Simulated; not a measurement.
The program was given this input:
Input:
```yaml
crystal:
  periodic: [false, false, false]
  atoms:
    - {symbol: Cl, position_ang: [-0.80000000, 1.48110000, -0.43510000]}
    - {symbol: C, position_ang: [0.00290000, 0.00110000, 0.11580000]}
    - {symbol: Cl, position_ang: [-0.90250000, -1.42970000, -0.40560000]}
    - {symbol: Cl, position_ang: [1.66890000, -0.06370000, -0.48340000]}
    - {symbol: H, position_ang: [0.03060000, 0.01120000, 1.20840000]}
basis:
  gaussian:
    orbitals: STO-3G
total_charge: -1
magnetization: {spin_polarized: true, initial_magnetization: 5}
correlation: {method: mp2}
```

### Question
What does this run give for the MP2 correlation energy, total energy?

### Answer

```
Quantity                         Result
----------------------  ---------------
MP2 correlation energy       -0.0211 Eh
total energy            -1400.759847 Ha
```

The five unpaired electrons set here make a sextet, a highly excited state of the chloroform anion, whose ground state is a doublet. In this minimal basis the sextet has only one empty spin-up orbital, which leaves MP2 little correlation to recover. A gas-phase anion may not be bound at this level; its values then depend on the basis.
